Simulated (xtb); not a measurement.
# doublet C4H6S+ at 3 levels

Aim: a comparison of 3 runs (GFN2-xTB, GFN0-xTB, GFN1-xTB) of doublet C4H6S+. 

The results are computed with xtb 6.7.1.

1 further run of the same task is left out (set aside as unsound or not needed).

## Step 1: The molecule

C4H6S+ has 11 atoms, charge +1, and is taken as a doublet. SMILES of the parent species: `C=C1SC1C`. Geometry: relaxed at PBE0-D4/def2-TZVP. That shape belongs to the parent species and isn't relaxed for this state.

Bond lengths: C1–C2 1.318 Å, C2–S3 1.729 Å, C2–C4 1.450 Å, S3–C4 1.848 Å, C4–C5 1.500 Å, C1–H6 1.084 Å, C1–H7 1.082 Å, C4–H8 1.088 Å, C5–H9 1.090 Å, C5–H10 1.092 Å, C5–H11 1.095 Å. Some angles: C1–C2–S3 143.8°, C1–C2–C4 145.7°, S3–C2–C4 70.4°, C2–S3–C4 47.7°, C2–C4–S3 61.9°, C2–C4–C5 121.2°, S3–C4–C5 118.7°, C2–C1–H6 120.1°, C2–C1–H7 121.7°, C2–C4–H8 116.3°.

## Step 2: Energy and gradient at GFN2-xTB (run 1)

.CHRG reads:

```
1
```

.UHF reads:

```
1
```

coord reads:

```
$coord
     -1.119284783616      2.720449729011      2.440203344729  c
      0.252467410250      0.770819286235      1.717383102060  c
      3.202707836016     -0.613594072666      1.957945237725  s
      0.326355701723     -1.503655077365      0.190106448137  c
      0.371331183489     -1.372130139091     -2.641837122227  c
     -3.052474609108      2.912067958048      1.790893448308  h
     -0.368496594302      4.159854118139      3.684399025183  h
     -0.586948934309     -3.164913313523      0.987381900117  h
      1.361169727568      0.321631386411     -3.272627702627  h
      1.301643354642     -3.027530224263     -3.448372232217  h
     -1.564882203803     -1.310525067428     -3.366925036246  h
$end
```

The run is started by

```console
$ xtb coord --grad --gfn2 --json -P 1 > xtb.out 2> xtb.err
```

Standard output:

```text
* xtb version 6.7.1
[...]
          :  # basis functions                  32          :
[...]
          :  # electrons                        27          :
[...]
          :  Hamiltonian                  GFN2-xTB          :
[...]
          :  net charge                          1          :
          :  unpaired electrons                  1          :
[...]
   *** convergence criteria satisfied after 12 iterations ***
[...]
         ::                     SUMMARY                     ::
         :::::::::::::::::::::::::::::::::::::::::::::::::::::
         :: total energy             -14.325546031313 Eh    ::
         :: gradient norm              0.017919124573 Eh/a0 ::
         :: HOMO-LUMO gap              4.478932335684 eV    ::
         ::.................................................::
         :: SCC energy               -14.539397867447 Eh    ::
         :: -> isotropic ES            0.097637451443 Eh    ::
         :: -> anisotropic ES         -0.008889508025 Eh    ::
         :: -> anisotropic XC          0.011777300587 Eh    ::
         :: -> dispersion             -0.005887082677 Eh    ::
         :: repulsion energy           0.213851836134 Eh    ::
         :: add. restraining           0.000000000000 Eh    ::
         :: total charge               1.000000000000 e     ::
         :::::::::::::::::::::::::::::::::::::::::::::::::::::
[...]
        14        1.0001           -0.6062870             -16.4979 (HOMO)
        15                         -0.4416893             -12.0190 (LUMO)
[...]
     #   Z          covCN         q      C6AA      α(0)
     1   6 c        2.839    -0.043    29.057     8.834
     2   6 c        2.935     0.043    27.033     8.527
     3  16 s        1.957     0.406   125.608    18.863
     4   6 c        3.847     0.001    20.530     6.445
     5   6 c        3.760    -0.131    23.071     6.848
     6   1 h        0.925     0.153     1.373     1.832
     7   1 h        0.925     0.141     1.452     1.884
     8   1 h        0.925     0.123     1.589     1.971
     9   1 h        0.924     0.085     1.929     2.172
    10   1 h        0.924     0.104     1.748     2.068
    11   1 h        0.924     0.118     1.627     1.995
[...]
          | TOTAL ENERGY              -14.325546031313 Eh   |
          | GRADIENT NORM               0.017919124573 Eh/α |
          | HOMO-LUMO GAP               4.478932335684 eV   |
           -------------------------------------------------
[...]
```

Standard error:

```text
normal termination of xtb
```

It took 0.079 s on 1 thread of AMD EPYC, shared host.

## Step 3: Energy and gradient at GFN0-xTB (run 2)

.CHRG is that of step 2.

.UHF is that of step 2.

struc.xyz reads:

```xyz
11
C4H6S
C     -0.592300     1.439600     1.291300
C      0.133600     0.407900     0.908800
S      1.694800    -0.324700     1.036100
C      0.172700    -0.795700     0.100600
C      0.196500    -0.726100    -1.398000
H     -1.615300     1.541000     0.947700
H     -0.195000     2.201300     1.949700
H     -0.310600    -1.674800     0.522500
H      0.720300     0.170200    -1.731800
H      0.688800    -1.602100    -1.824800
H     -0.828100    -0.693500    -1.781700
```

The run is started by

```console
$ xtb struc.xyz --gfn0 --grad -P 1 > xtb.out 2> xtb.err
```

Standard output:

```text
* xtb version 6.7.1
[...]
[WARNING] Please study the warnings concerning your input carefully
-1- prog_main_parseArguments: The use of '--gfn0' is discouraged, please use '--gfn 0' next time
########################################################################
[...]
          :  # basis functions                  38          :
[...]
          :  # electrons                        27          :
[...]
 Zeroth order Hamiltonian       ...        0 min,  0.001 sec ( 10.891%)
[...]
         ::                     SUMMARY                     ::
         :::::::::::::::::::::::::::::::::::::::::::::::::::::
         :: total energy             -13.223382519841 Eh    ::
         :: gradient norm              0.039736317347 Eh/a0 ::
         :: HOMO-LUMO gap              3.913861504462 eV    ::
         ::.................................................::
         :: H0 energy                -14.789755683080 Eh    ::
         :: repulsion energy           0.221038224390 Eh    ::
         :: electrostat energy         1.347945627761 Eh    ::
         :: -> Gsolv                   0.000000000000 Eh    ::
         ::    -> Gsasa                0.000000000000 Eh    ::
         ::    -> Gshift               0.000000000000 Eh    ::
         :: dispersion energy         -0.002610688912 Eh    ::
         :: short-range corr.          0.000000000000 Eh    ::
         :: add. restraining           0.000000000000 Eh    ::
         :: total charge               1.000000000000 e     ::
         :::::::::::::::::::::::::::::::::::::::::::::::::::::
[...]
        14        1.0000           -0.3957901             -10.7700 (HOMO)
        15                         -0.2519583              -6.8561 (LUMO)
[...]
     #   Z          covCN         q      C6AA      α(0)
     1   6 C        2.839    -0.283    37.736    10.035
     2   6 C        2.935     0.071    27.833     8.625
     3  16 S        1.957     0.193   131.019    19.299
     4   6 C        3.847     0.013    22.773     6.872
     5   6 C        3.760    -0.425    33.487     8.349
     6   1 H        0.925     0.255     0.859     1.450
     7   1 H        0.925     0.268     0.812     1.409
     8   1 H        0.925     0.169     1.268     1.761
     9   1 H        0.924     0.243     0.907     1.489
    10   1 H        0.924     0.252     0.870     1.458
    11   1 H        0.924     0.245     0.897     1.481
[...]
          | TOTAL ENERGY              -13.223382519841 Eh   |
          | GRADIENT NORM               0.039736317347 Eh/α |
          | HOMO-LUMO GAP               3.913861504462 eV   |
           -------------------------------------------------
[...]
```

Standard error:

```text
normal termination of xtb
```

Run time: 0.079 s. Hardware: 1 thread of AMD EPYC, shared host.

## Step 4: Energy and gradient at GFN1-xTB (run 3)

start.xyz reads:

```xyz
11
C4H6S
C     -0.59230     1.43960     1.29130
C      0.13360     0.40790     0.90880
S      1.69480    -0.32470     1.03610
C      0.17270    -0.79570     0.10060
C      0.19650    -0.72610    -1.39800
H     -1.61530     1.54100     0.94770
H     -0.19500     2.20130     1.94970
H     -0.31060    -1.67480     0.52250
H      0.72030     0.17020    -1.73180
H      0.68880    -1.60210    -1.82480
H     -0.82810    -0.69350    -1.78170
```

The run is started by

```console
$ xtb start.xyz -c 1 -u 1 --grad --gfn 1 | tee xtb.out
```

Standard output:

```text
* xtb version 6.7.1
[...]
          :  # basis functions                  38          :
[...]
          :  # electrons                        27          :
[...]
          :  Hamiltonian                  GFN1-xTB          :
[...]
          :  net charge                          1          :
          :  unpaired electrons                  1          :
[...]
   *** convergence criteria satisfied after 12 iterations ***
[...]
         ::                     SUMMARY                     ::
         :::::::::::::::::::::::::::::::::::::::::::::::::::::
         :: total energy             -14.797975354750 Eh    ::
         :: gradient norm              0.041749667852 Eh/a0 ::
         :: HOMO-LUMO gap              4.679076775422 eV    ::
         ::.................................................::
         :: SCC energy               -15.001362185412 Eh    ::
         :: -> electrostatic           0.121093703966 Eh    ::
         :: repulsion energy           0.207376159052 Eh    ::
         :: dispersion energy         -0.003989328390 Eh    ::
         :: halogen bond corr.         0.000000000000 Eh    ::
         :: add. restraining           0.000000000000 Eh    ::
         :: total charge               1.000000000000 e     ::
         :::::::::::::::::::::::::::::::::::::::::::::::::::::
[...]
        14        1.0001           -0.6671232             -18.1533 (HOMO)
        15                         -0.4951703             -13.4743 (LUMO)
[...]
     #   Z sym  total        # sym  WBO       # sym  WBO       # sym  WBO
 ---------------------------------------------------------------------------
     1   6 C    3.844 --     2 C    1.654     7 H    0.956     6 H    0.949
                             3 S    0.206
     2   6 C    3.914 --     1 C    1.654     3 S    1.212     4 C    1.020
     3  16 S    2.353 --     2 C    1.212     4 C    0.833     1 C    0.206
     4   6 C    3.871 --     2 C    1.020     5 C    1.013     8 H    0.949
                             3 S    0.833
     5   6 C    3.974 --     4 C    1.013     9 H    0.982    10 H    0.966
                            11 H    0.947
     6   1 H    0.987 --     1 C    0.949
     7   1 H    0.986 --     1 C    0.956
     8   1 H    0.992 --     4 C    0.949
     9   1 H    0.995 --     5 C    0.982
    10   1 H    0.991 --     5 C    0.966
[...]
          | TOTAL ENERGY              -14.797975354750 Eh   |
          | GRADIENT NORM               0.041749667852 Eh/α |
          | HOMO-LUMO GAP               4.679076775422 eV   |
           -------------------------------------------------
[...]
```

Standard error:

```text
normal termination of xtb
```

Run time: 0.11 s. Hardware: 1 thread of AMD EPYC, shared host.

## Step 5: The series

```csv
run,level,energy (Eh),HOMO energy (eV),LUMO energy (eV),dispersion energy (kJ/mol),wall time
1,GFN2-xTB,-14.325546,-16.50,-12.02,-15.46,0.079 s
2,GFN0-xTB,-13.223383,-10.77,-6.86,-6.85,0.079 s
3,GFN1-xTB,-14.797975,-18.15,-13.47,-10.47,0.11 s
```

## Step 6: Summary of results

| quantity | value |
| --- | --- |
| run 3: total energy | -14.79798 Eh |
| run 3: HOMO energy (partly filled) | -18.15 eV |
| run 3: LUMO energy | -13.47 eV |
| run 3: dispersion energy | -10.47 kJ/mol |
| run 3: largest force on an atom | 1.516 eV/Å |

In words: Force-field and semi-empirical energies have zeros of their own, so their totals don't compare. All runs together took 0.27 s, the longest 0.11 s.
